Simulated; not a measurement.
Frontier orbitals of `C=C=C(C)C`.

The species carries charge 0 and has multiplicity 1. The geometry is a stationary point of PBE0-D4/def2-TZVP. Basis def2-TZVPP.

Orbital energies of one run (eV). Highest occupied ones, from the top: -9.06, -9.73, -12.53, -13.02, -13.32, -14.35, -14.51, -15.06, -15.32, -16.36, -20.44, -22.19, -23.50, -25.68. Empty: 2.67, 2.72, 2.82, 3.87, 4.17, 4.53.

Question: Which functional gave them?
A. PBE
B. revPBE
C. r2SCANh
D. ωB97M-V

Answer: D. HOMO energies: ωB97M-V -9.06, revPBE -5.69, r2SCANh -6.34, PBE -5.73 eV.

Wall-clock time of a run on this molecule: PBE0-D4/def2-TZVP vibrational analysis, 2.8 min. It ran on 4 threads of Arm Neoverse V1. Shared host; development build.
